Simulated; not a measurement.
Input file:

```yaml
crystal:
  periodic: [false, false, false]
  atoms:
    - {symbol: N, position_ang: [-1.241234, 0.013798, -0.027687]}
    - {symbol: H, position_ang: [-1.538514, 0.981632, -0.027687]}
    - {symbol: H, position_ang: [-1.538513, -0.388500, 0.852572]}
    - {symbol: H, position_ang: [-0.228774, 0.013798, -0.027687]}
    - {symbol: N, position_ang: [1.361766, 0.013798, -0.027687]}
    - {symbol: H, position_ang: [1.630848, -0.990428, -0.027687]}
basis:
  gaussian: {orbitals: cc-pVDZ}
magnetization: {spin_polarized: true, initial_magnetization: 2}
correlation: {method: mp2, electrons: outside_noble_gas}
scf: {lower_state_search: full}
output: {forces: true}
```

```sh
$ dft run in.yaml --threads 1 --pin off --events-out ev --progress --plain --max-ram 2393MiB
```

Task: Roughly how long does this take on 1 thread of Intel Xeon 6975P-C, shared host, and how much host memory?

Result: 0.48 s wall and 0.11 GiB.

```
445 factors; integrals over basis functions are off by at most 1.5e-3 eV
mean field evaluation 1: about -3022.0387 eV, gradient 2.1e1 eV
mean field evaluation 2: about -3022.0835 eV, gradient 2.1e1 eV
mean field evaluation 4: about -3024.2662 eV, gradient 2.5e0 eV
mean field evaluation 8: about -3024.3444 eV, gradient 1.6e-1 eV
mean field evaluation 16: about -2986.2274 eV, gradient 3.1e1 eV
mean field evaluation 32: about -2986.2274 eV, gradient 3.1e1 eV
mean field -3024.34492040 eV, -111.1426258500 hartree, gradient 3.0e-6 eV, S^2 2.016216; 2 other end points of the search recorded, 0 dependent functions left out
2 core orbitals not correlated: weight in the atoms' cores, before any rotation towards them, 1.000 or more for the frozen orbitals, at most 0.000 for the correlated occupied ones
reference -3024.34492040 eV, -111.1426258500 hartree; 8, 6 occupied and 38, 40 virtual orbitals, 445 factors
second order -8.08020218 eV of doubles, -0.00000000 eV of singles
the calculation of the forces begins
Total energy: -3032.42512257 eV, -111.4395678030 hartree
Atom 0 at    -1.241234     0.013798    -0.027687 Å, force    -1.070398    -0.643002    -0.635652 eV/Å
Atom 1 at    -1.538514     0.981632    -0.027687 Å, force     0.017842     0.355012     0.158336 eV/Å
Atom 2 at    -1.538513    -0.388500     0.852572 Å, force    -0.105658     0.000810     0.394690 eV/Å
Atom 3 at    -0.228774     0.013798    -0.027687 Å, force    -0.337577     0.352373     0.089279 eV/Å
Atom 4 at     1.361766     0.013798    -0.027687 Å, force     1.450758     0.182836    -0.000428 eV/Å
Atom 5 at     1.630848    -0.990428    -0.027687 Å, force     0.045034    -0.248028    -0.006226 eV/Å
Dipole moment:     0.273356    -0.138560     0.257889 e Å
```

Forces (eV/Å):
```
N   -1.070 -0.643 -0.636
H    0.018  0.355  0.158
H   -0.106  0.001  0.395
H   -0.338  0.352  0.089
N    1.451  0.183  0.000
H    0.045 -0.248 -0.006
```
